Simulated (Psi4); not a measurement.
**MP2/aug-cc-pVDZ run of BNH3Cl (SMILES NBCl)**

What is the vertical electron affinity of BNH3Cl at MP2/aug-cc-pVDZ? 

The calculation is run with Psi4 1.11.

1 further run of the same task is left out (set aside as unsound or not needed). Runs told in other sessions of the task aren't counted.

## (1) The system as given

BNH3Cl has 6 atoms, charge 0, and is taken as a singlet. SMILES: `NBCl`. Geometry: relaxed at PBE0-D4/def2-TZVP.

Bond lengths: N1–B2 1.383 Å, B2–Cl3 1.768 Å, N1–H4 1.005 Å, N1–H5 1.006 Å, B2–H6 1.191 Å. Angles: N1–B2–Cl3 119.7°, N1–B2–H6 121.5°, Cl3–B2–H6 118.8°, B2–N1–H4 122.2°, B2–N1–H5 123.2°, H4–N1–H5 114.7°.

## (2) The energy at MP2/aug-cc-pVDZ

File bclh3n.xyz:

```xyz
6
BClH3N
N     -0.395600    -0.007800    -0.658000
B      0.369600    -0.158900     0.483700
Cl     0.529900     1.189300     1.616000
H     -0.511800    -0.749300    -1.326600
H     -0.878600     0.844500    -0.888200
H      0.928800    -1.181900     0.727100
```

File bclh3n_ase.py:

```python
import numpy as np
from ase.calculators.psi4 import Psi4
from ase.io import read

mol = read('bclh3n.xyz')
calc = Psi4(atoms=mol, method='mp2', basis='aug-cc-pVDZ', memory='2200MB', num_threads=1, charge=0, multiplicity=1, label='calc')
calc.psi4.set_options({'puream': True, 'e_convergence': 1e-09, 'd_convergence': 1e-08, 'scf_type': 'pk', 'num_frozen_docc': 7, 'mp2_type': 'conv'})
mol.calc = calc

print(f'energy: {mol.get_potential_energy():.6f} eV')
```

The run is started by

```bash
$ python bclh3n_ase.py
```

calc.dat:

```text
[...]
  Running in c1 symmetry.
[...]
  Nuclear repulsion =   85.398153537645072
[...]
  Multiplicity = 1
[...]
  Nalpha       = 16
  Nbeta        = 16
[...]
    Number of basis functions: 100
[...]
   @RHF iter   1:  -540.38873836850769   -5.84738e-01   4.57347e-03 ADIIS/DIIS
[...]
   @RHF iter  11:  -540.48943091364617   -8.86757e-12   7.05143e-09 DIIS
[...]
    Orbital Energies [Eh]
    ---------------------
    Doubly Occupied:
       1A   -104.816400     2A    -15.578863     3A    -10.544901
       4A     -8.012154     5A     -8.009895     6A     -8.009627
       7A     -7.656211     8A     -1.189275     9A     -1.090687
      10A     -0.730935    11A     -0.704366    12A     -0.594584
      13A     -0.515737    14A     -0.495222    15A     -0.441441
      16A     -0.430529
[...]
  @RHF Final Energy:  -540.48943091364617
   => Energetics <=
    Nuclear Repulsion Energy =             85.3981535376450722
    One-Electron Energy =                -914.1335150229483588
    Two-Electron Energy =                 288.2459305716571976
    Total Energy =                       -540.4894309136461743
[...]
 Multipole Moments:
 ------------------------------------------------------------------------------------
     Multipole            Electronic (a.u.)      Nuclear  (a.u.)        Total (a.u.)
 ------------------------------------------------------------------------------------
 L = 1.  Multiply by 2.5417464519 to convert [e a0] to [Debye]
 Dipole X            :          1.1015390           -1.5168329           -0.4152939
 Dipole Y            :          2.1661482           -2.5325794           -0.3664312
 Dipole Z            :          3.1866408           -4.0964306           -0.9097898
 Magnitude           :                                                    1.0651095
[...]
	SCS-MP2 Total Energy (a.u.)        :  -540.89676336983177
	SOS-MP2 Total Energy (a.u.)        :  -540.89308734676968
	SCSN-MP2 Total Energy (a.u.)       :  -540.67278692825153
[...]
	SOS-PI-MP2 Total Energy (a.u.)     :  -540.92413784162534
[...]
	MP2 Total Energy (a.u.)            :  -540.90411541595574
[...]
```

The script printed:

```text
energy: -14718.750687 eV
```

Wall time 13 s (1 thread of Intel Xeon Platinum 8259CL at 2.50GHz (Skylake/Cascade Lake), shared host); peak memory 0.6 GiB.

## (3) The doublet anion at the same level

File job.inp:

```
memory 2200 mb

molecule mol {
  -1 2
  N     -0.395600    -0.007800    -0.658000
  B      0.369600    -0.158900     0.483700
  Cl     0.529900     1.189300     1.616000
  H     -0.511800    -0.749300    -1.326600
  H     -0.878600     0.844500    -0.888200
  H      0.928800    -1.181900     0.727100
  symmetry c1
  no_reorient
  no_com
}

set basis aug-cc-pVDZ
set reference uhf
set puream true
set e_convergence 1e-09
set d_convergence 1e-08
set scf_type pk
set num_frozen_docc 7
set mp2_type conv
set maxiter 100

e_tot, wfn = energy("mp2", return_wfn=True)
print_variables()
```

The run is started by

```bash
$ psi4 -n 1 job.inp job.out
```

job.out:

```text
[...]
  Running in c1 symmetry.
[...]
  Nuclear repulsion =   85.398153537645058
[...]
  Multiplicity = 2
[...]
  Nalpha       = 17
  Nbeta        = 16
[...]
    Number of basis functions: 100
[...]
   @UHF iter   1:  -540.18463096280129   -3.80631e-01   5.98123e-03 DIIS/ADIIS
[...]
   @UHF iter  18:  -540.45887828365903   -2.68301e-11   6.74141e-09 DIIS
[...]
   @S^2 Observed:                7.501899782E-01
[...]
    Orbital Energies [Eh]
    ---------------------
    Alpha Occupied:
       1A   -104.703269     2A    -15.435593     3A    -10.432180
       4A     -7.899424     5A     -7.897226     6A     -7.897010
       7A     -7.527216     8A     -1.048934     9A     -0.976026
      10A     -0.596019    11A     -0.560507    12A     -0.471956
      13A     -0.395534    14A     -0.374057    15A     -0.328012
      16A     -0.296294    17A      0.027978
    Alpha Virtual:
      18A      0.131707    19A      0.138079    20A      0.147818
      21A      0.170331    22A      0.187395    23A      0.203417
      24A      0.250556    25A      0.257068    26A      0.271279
[...]
  @UHF Final Energy:  -540.45887828365903
   => Energetics <=
    Nuclear Repulsion Energy =             85.3981535376450580
    One-Electron Energy =                -918.0743526673541055
    Two-Electron Energy =                 292.2173208460500859
    Total Energy =                       -540.4588782836590326
  UHF NO Occupations:
  HONO-2 :   15  A 1.9999676
  HONO-1 :   16  A 1.9999614
  HONO-0 :   17  A 1.0000000
  LUNO+0 :   18  A 0.0000386
  LUNO+1 :   19  A 0.0000324
[...]
 Multipole Moments:
 ------------------------------------------------------------------------------------
     Multipole            Electronic (a.u.)      Nuclear  (a.u.)        Total (a.u.)
 ------------------------------------------------------------------------------------
 L = 1.  Multiply by 2.5417464519 to convert [e a0] to [Debye]
 Dipole X            :        -12.9614719           14.4101066            1.4486347
 Dipole Y            :        -33.7364533           34.5485399            0.8120866
 Dipole Z            :        -42.0738240           44.9694347            2.8956107
 Magnitude           :                                                    3.3380516
[...]
	SCS-MP2 Total Energy (a.u.)        :  -540.87146176004819
	SOS-MP2 Total Energy (a.u.)        :  -540.83571209049273
	SCSN-MP2 Total Energy (a.u.)       :  -540.64763653891134
[...]
	SOS-PI-MP2 Total Energy (a.u.)     :  -540.89851772496502
[...]
	MP2 Total Energy (a.u.)            :  -540.88015546468660
[...]
```

It took 15 s on 1 thread of Intel Xeon Platinum 8259CL at 2.50GHz (Skylake/Cascade Lake), shared host; peak memory 0.6 GiB.

## (4) Results

At MP2/aug-cc-pVDZ, 7 core orbitals frozen:

| quantity | value |
| --- | --- |
| singlet BNH3Cl: total energy | -540.90412 Eh |
| singlet BNH3Cl: HOMO energy (Hartree–Fock orbitals) | -11.72 eV |
| singlet BNH3Cl: LUMO energy (Hartree–Fock orbitals) | 0.90 eV |
| singlet BNH3Cl: HOMO–LUMO gap (Hartree–Fock orbitals) | 12.61 eV |
| singlet BNH3Cl: correlation energy (7 core orbitals frozen) | -414.7 mEh |
| doublet anion: total energy | -540.88016 Eh |
| doublet anion: HOMO energy (Hartree–Fock orbitals) (highest over α and β) | 0.76 eV |
| doublet anion: LUMO energy (Hartree–Fock orbitals) (lowest over α and β) | 3.58 eV |
| doublet anion: correlation energy (7 core orbitals frozen) | -421.3 mEh |
| doublet anion: ⟨S²⟩ of the reference determinant | 0.750 |
| vertical electron affinity (to the doublet anion) | -0.652 eV |

What this shows: The anion lies 0.65 eV (62.9 kJ/mol) above the neutral: the electron isn't bound at this level, and such a value depends on the basis. With no_com the log's rotational constants are taken about the origin, not the centre of mass, so they aren't the molecule's. The HOMO (doublet anion) lies at positive energy, 0.76 eV: the electron is unbound at this level or held by a compact basis; values depend on the basis.
